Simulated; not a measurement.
Caution: the restricted solution is unstable towards spin-unrestricted or complex orbitals, so a lower solution exists and this singlet may not be the ground state. This singlet is an excited state, 0.49 eV above the relaxed triplet at the level composite: frozen-core CCSD(T) with HF/cc-pV5Z and the correlation energy extrapolated as X^-3 from cc-pVQZ and cc-pV5Z, plus CCSDT(Q) minus CCSD(T) in cc-pVTZ.

A geometry relaxed with B3LYP-D3(BJ)/def2-TZVP, charge 0, multiplicity 1:

```xyz
2

Si     1.1482     0.0000     0.0000
Si    -1.1482     0.0000     0.0000
```

Task: Write the SMILES of this molecule.

Result: `[Si]=[Si]`
